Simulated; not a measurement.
Input file:

```yaml
crystal:
  periodic: [false, false, false]
  atoms:
    - {symbol: Ge, position_ang: [-0.033804, 0.003022, 0.346965]}
    - {symbol: F, position_ang: [0.056567, -0.013122, -1.407083]}
    - {symbol: H, position_ang: [0.736381, -1.247958, 0.743486]}
    - {symbol: H, position_ang: [0.633604, 1.277523, 0.773288]}
basis:
  gaussian: {orbitals: def2-SVP}
magnetization: {spin_polarized: true, initial_magnetization: 1}
correlation: {method: ccsd, electrons: valence}
scf: {lower_state_search: off}
output: {forces: true}
```

```sh
$ dft run in.yaml --threads 1 --pin off --events-out ev --progress --plain --max-ram 2393MiB
```

Log:

```
these checks for a lower state are left out or cut short: starts, cluster_reference, orbital_swaps, neighbouring_geometries, increment
547 factors; integrals over basis functions are off by at most 1.3e-3 eV
mean field evaluation 1: about -59199.7516 eV, gradient 1.9e1 eV
mean field evaluation 2: about -59199.7636 eV, gradient 1.9e1 eV
mean field evaluation 4: about -59201.4340 eV, gradient 1.7e0 eV
mean field evaluation 8: about -59201.4783 eV, gradient 2.4e-1 eV
mean field evaluation 16: about -59201.4795 eV, gradient 2.0e-6 eV
mean field -59201.47949564 eV, -2175.6142432607 hartree, gradient 2.1e-6 eV, S^2 0.753101; 0 other end points of the search recorded, 0 dependent functions left out
10 core orbitals not correlated: weight in the atoms' cores, before any rotation towards them, 1.000 or more for the frozen orbitals, at most 0.000 for the correlated occupied ones
reference -59201.47949564 eV, -2175.6142432607 hartree; 12, 11 occupied and 34, 35 virtual orbitals, 547 factors
second order -10.96329049 eV of doubles, -0.00000000 eV of singles
cycle   1  -10.77752508 eV  change    1.9e-1 eV  update   8.6e-2
cycle   2  -11.10546928 eV  change   -3.3e-1 eV  update   2.7e-2
cycle   3  -11.18465021 eV  change   -7.9e-2 eV  update   1.5e-2
cycle   4  -11.17756725 eV  change    7.1e-3 eV  update   4.3e-3
cycle   5  -11.17670842 eV  change    8.6e-4 eV  update   2.4e-3
cycle   6  -11.17741795 eV  change   -7.1e-4 eV  update   8.4e-4
cycle   7  -11.17727913 eV  change    1.4e-4 eV  update   3.6e-4
cycle   8  -11.17733381 eV  change   -5.5e-5 eV  update   1.1e-4
cycle   9  -11.17737575 eV  change   -4.2e-5 eV  update   4.3e-5
cycle  10  -11.17736716 eV  change    8.6e-6 eV  update   1.2e-5
cycle  11  -11.17737022 eV  change   -3.1e-6 eV  update   5.0e-6
cycle  12  -11.17737017 eV  change    4.6e-8 eV  update   2.0e-6
the calculation of the forces begins
Total energy: -59212.65686581 eV, -2176.0250040381 hartree
Atom 0 at    -0.033804     0.003022     0.346965 Å, force    -0.237893    -0.443503    -0.642844 eV/Å
Atom 1 at     0.056567    -0.013122    -1.407083 Å, force    -0.123882     0.074502     0.146531 eV/Å
Atom 2 at     0.736381    -1.247958     0.743486 Å, force     0.092447    -0.227632     0.236298 eV/Å
Atom 3 at     0.633604     1.277523     0.773288 Å, force     0.269328     0.596634     0.260015 eV/Å
Dipole moment:    -0.038304     0.016488     0.468051 e Å
Checks for a lower state left out: starts, cluster_reference, orbital_swaps, neighbouring_geometries, increment
```

Forces (eV/Å):
```
Ge  -0.238 -0.444 -0.643
F   -0.124  0.075  0.147
H    0.092 -0.228  0.236
H    0.269  0.597  0.260
```

Ran on 1 thread of Arm Neoverse V2, shared host: 7 s wall, 0.21 GiB peak host memory.
